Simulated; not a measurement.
# 1T (CdI2-type) HfS₂

The numbers are results of r²SCAN (plane waves, PAW), not measurements.

Numerical settings: plane-wave cutoff 600 eV, 12×12×8 k mesh (along the axes of the cell as run), finite displacements, scalar-relativistic PAW data made under PBE.

Cell (relaxed at this level):

```xyz
3
Lattice="3.6476 0.0000 0.0000 -1.8238 3.1589 0.0000 0.0000 0.0000 6.1345" Properties=species:S:1:pos:R:3 pbc="T T T"
Hf     0.0000     0.0000     0.0000
S      0.0000     2.1059     1.4327
S      1.8238     1.0530     4.7018
```

* **high-frequency dielectric constant (mean over three axes)**: 6.96
* **static dielectric constant (mean over three axes)**: 24.7

Note: the cell comes from a level without a dispersion term, which matters for the spacing of layers, chains or molecules; the cell has widely spaced layers and the level no dispersion term, so their spacing and the moduli can rest on weak binding.

Spin–orbit coupling is not included.

Cost on a shared machine: around 70 core-minutes (rough).
